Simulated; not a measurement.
in.yaml

```yaml
crystal:
  periodic: [false, false, false]
  atoms:
    - {symbol: Ti, position_ang: [0.000000, -0.075060, 0.375924]}
    - {symbol: O, position_ang: [0.000000, 0.139135, -1.216428]}
    - {symbol: H, position_ang: [0.000000, 1.356032, 1.456176]}
basis:
  gaussian: {orbitals: def2-TZVPP}
total_charge: 1
magnetization: {spin_polarized: true, initial_magnetization: 2}
correlation: {method: ccsdt_q, electrons: outside_noble_gas}
```

```sh
$ dft run in.yaml --threads 2 --pin off --events-out ev --progress --plain --max-ram 16896MiB --backend cuda --devices 0, --max-vram 18GiB
```

The program prints:

```
1406 factors; integrals over basis functions are off by at most 1.8e-7 eV
mean field evaluation 1: about -25106.9467 eV, gradient 7.3e1 eV
mean field evaluation 2: about -25106.9519 eV, gradient 7.3e1 eV
mean field evaluation 4: about -25128.1879 eV, gradient 1.4e1 eV
mean field evaluation 8: about -25129.9406 eV, gradient 2.2e0 eV
mean field evaluation 16: about -25130.8234 eV, gradient 8.0e-1 eV
mean field evaluation 32: about -25130.9406 eV, gradient 9.6e-1 eV
mean field evaluation 64: about -25125.2852 eV, gradient 3.3e1 eV
mean field evaluation 96: about -25130.8055 eV, gradient 5.2e-1 eV
mean field evaluation 128: about -25130.9262 eV, gradient 3.4e-6 eV
mean field evaluation 160: about -25126.8326 eV, gradient 9.9e0 eV
...
cycle  28  -9.95276418 eV  change    3.0e-7 eV  update   3.8e-6
cycle  29  -9.95276542 eV  change   -1.2e-6 eV  update   2.7e-6
cycle  30  -9.95276474 eV  change    6.8e-7 eV  update   2.3e-6
cycle  31  -9.95276293 eV  change    1.8e-6 eV  update   1.7e-6
cycle  32  -9.95276187 eV  change    1.1e-6 eV  update   1.2e-6
cycle  33  -9.95276349 eV  change   -1.6e-6 eV  update   8.7e-7
cycle  34  -9.95276503 eV  change   -1.5e-6 eV  update   6.7e-7
cycle  35  -9.95276493 eV  change    9.5e-8 eV  update   5.1e-7
cycle  36  -9.95276614 eV  change   -1.2e-6 eV  update   3.6e-7
cycle  37  -9.95276664 eV  change   -5.1e-7 eV  update   2.7e-7
perturbative correction -0.13600972 eV, -0.0049982652 hartree
Total energy: -25141.20221380 eV, -923.9221400384 hartree
```

Ran on 2 threads of AMD EPYC 7R13 with a shared H100 80 GB, shared host: 1.8 min wall, 1 GiB peak host memory.
